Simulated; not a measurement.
A nudged elastic band was laid between two geometries of FH3Si + H2S (8 atoms, charge 0, multiplicity 1).

Level of theory: RKS B3LYP-D4/def2-SVP.

* movable images: 5
* climbing image: yes
* spring: 5.0 eV/Å²
* optimiser: quadratic models (default)
* start path: through a guess of the saddle point
* force threshold: 0.05 eV/Å
* iteration limit: 60
* end points: relaxed

Initial state:

```xyz
8
Properties=species:S:1:pos:R:3
Si 0.378 0.092 -0.162
H 0.497 0.182 1.316
H 1.720 -0.133 -0.766
H -0.247 1.307 -0.739
F -0.540 -1.211 -0.540
S -3.056 0.135 1.211
H -2.612 -0.808 0.349
H -2.575 -0.543 2.278
```

Final state:

```xyz
8
Properties=species:S:1:pos:R:3
Si -0.490 -0.041 -0.694
H -0.195 0.462 3.255
H 0.482 -0.888 0.040
H -0.145 1.400 -0.678
F -0.487 -0.555 -2.238
S -2.442 -0.182 0.176
H -2.401 -1.526 0.333
H -0.758 0.351 2.754
```

(1) What changes between the two ends?

(2) Give the energies along the band, and the barrier.

(3) What is the geometry of the highest image?

Results:

(1) Bonds broken: Si1–H2, S6–H8. Bonds formed: Si1–S6, H2–H8. FH3Si + H2S becomes FH3SSi + H2.

(2) The run converged. The highest image is number 3 of 0 to 6, 2.02 eV above the first end and 2.28 eV above the last; the last end lies 0.25 eV below the first. Neighbouring images differ by up to 1.8 eV, so the band resolves the path poorly. A vibrational analysis at the climbing image gives one clearly imaginary mode, 1161i cm⁻¹: a first-order saddle point. The orbitals stay closed-shell, which can raise the energy where a bond breaks towards radicals; this wasn't checked here.

```
image  path coordinate (Å)  energy (eV)  Si1–H2 (Å)  S6–H8 (Å)  Si1–S6 (Å)
    0                 0.00         0.00        1.48       1.35        3.70
    1                 1.18         0.06        1.49       1.35        3.73
    2                 2.37         0.46        1.49       1.36        3.38
    3                 3.55         2.02        1.68       1.55        2.53
    4                 4.53         0.26        2.34       2.27        2.21
    5                 5.50        -0.22        3.14       2.88        2.15
    6                 6.47        -0.25        3.99       3.12        2.14
```

(3) 
```xyz
8
Properties=species:S:1:pos:R:3:forces:R:3
Si -0.190 0.031 -0.105 0.01 -0.01 0.05
H -0.205 0.436 1.524 0.00 0.00 -0.01
H 0.921 -0.906 0.222 -0.01 0.00 0.00
H 0.015 1.457 -0.452 0.00 0.01 -0.01
F -0.659 -0.646 -1.525 -0.01 0.00 -0.03
S -2.583 -0.159 0.707 0.01 0.00 0.01
H -2.412 -1.454 1.066 0.00 0.00 0.00
H -1.323 0.261 1.511 -0.01 0.00 0.00
```

Time of the run: 5.1 min on 1 thread of Arm Neoverse V1, with other jobs on the host, peak memory 0.17 GiB.
